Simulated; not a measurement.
Reaction: CH4S (methanethiol, SMILES CS) → CH3S (SMILES C[S], doublet) + H (doublet) (the H-S bond breaks)
Each species at its own B3LYP-D3(BJ)/def2-TZVP minimum.

Total energies in hartree. Open shells are spin-unrestricted; no spin-orbit coupling. Cores are frozen in correlated methods. No relativity. Where a partner has so few electrons that a lower coupled-cluster level is exact, that level stands in.

```csv
species,HF/cc-pV(T+d)Z,CCSD(T)/cc-pV(T+d)Z,HF/cc-pV(Q+d)Z,CCSD(T)/cc-pV(Q+d)Z,CCSD(T)/cc-pV(D+d)Z,CCSDT(Q)/cc-pV(D+d)Z
"1: CH4S (methanethiol, SMILES CS)",-437.75855,-438.17177,-437.76503,-438.20283,-438.06168,-438.06294
"2: CH3S (SMILES C[S], doublet)",-437.15352,-437.52789,-437.15975,-437.55673,-437.42442,-437.42565
3: H (doublet),-0.49981,-0.49981,-0.49995,-0.49995,-0.49928,-0.49928
```

**Question.** Work out the bond dissociation energy (enthalpy at 298 K, B3LYP-D3(BJ) rigid-rotor harmonic-oscillator terms) in kJ/mol: take Hartree-Fock from cc-pV(Q+d)Z, extrapolate the CCSD(T) correlation energy as X^-3 (X = 3, 4), and add CCSDT(Q) - CCSD(T) in cc-pV(D+d)Z. The further terms named in the bracket sum to -0.00853 hartree. 1 hartree = 2625.5 kJ/mol.

**Answer.** 
Species 1: correlation (64·(-0.43780) - 27·(-0.41322))/37 = -0.45574; step -0.00126; E1 = -437.76503 + (-0.45574) + (-0.00126) = -438.22203
Species 2: correlation (64·(-0.39698) - 27·(-0.37437))/37 = -0.41348; step -0.00123; E2 = -437.15975 + (-0.41348) + (-0.00123) = -437.57446
Species 3: correlation (64·(0.00000) - 27·(0.00000))/37 = 0.00000; step +0.00000; E3 = -0.49995 + (0.00000) + (+0.00000) = -0.49995
-1·E1 +1·E2 +1·E3 -0.00853 = 0.13909 hartree = 365.2 kJ/mol.
